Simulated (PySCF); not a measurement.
One molecule, a ladder of functionals, a line

Molecule: SMILES C(#C)C(=O)OC, C₄H₄O₂.

Bonds (- single, = double, # triple, : aromatic): C1#C2 1.210 Å, C2-C3 1.453 Å, C3=O4 1.202 Å, C3-O5 1.333 Å, O5-C6 1.419 Å. C1 carries H7; C6 carries H8, H9, H10.

GIAO shieldings (ppm, equivalent atoms averaged) in PySCF on the PBE0-D3(BJ)/def2-SVP geometry, basis pcSseg-2, gas phase, non-relativistic:

```tsv
functional	exact exchange (%)	σ(C2)	σ(C6)	σ(O5)
BLYP	0	95.7	120.0	112.5
BP86	0	98.9	124.4	116.4
PBE	0	98.6	124.7	115.6
B3LYP	20	99.5	124.7	126.6
mPW1PW91	25	103.0	129.3	132.1
BHandHLYP	50	105.6	131.0	146.3
HF	100	117.2	140.7	177.3
```

Q: Fit each shielding as a line in the percentage of exact exchange.

A: σ(C2) = 97.3 + 0.19 x (rms 1.3 ppm); σ(C6) = 122.9 + 0.18 x (rms 1.7 ppm); σ(O5) = 115.0 + 0.63 x (rms 1.3 ppm). The functionals also differ in their semilocal parts, which the line can't hold; Hartree–Fock has no correlation at all.

Q: What does the line predict for PBE0 (25 %), and what does the run give?

A: σ(C2): 102.0 predicted, 103.4 computed; σ(C6): 127.4 predicted, 130.1 computed; σ(O5): 130.8 predicted, 132.7 computed ppm.

Run times: 8 timed runs behind this (inputs of 10 atoms) needed 15 to 48 s of wall time each (median 28 s), on one thread of various Arm Neoverse and Intel Xeon processors (where recorded). Some hosts were shared, so the times are rough.
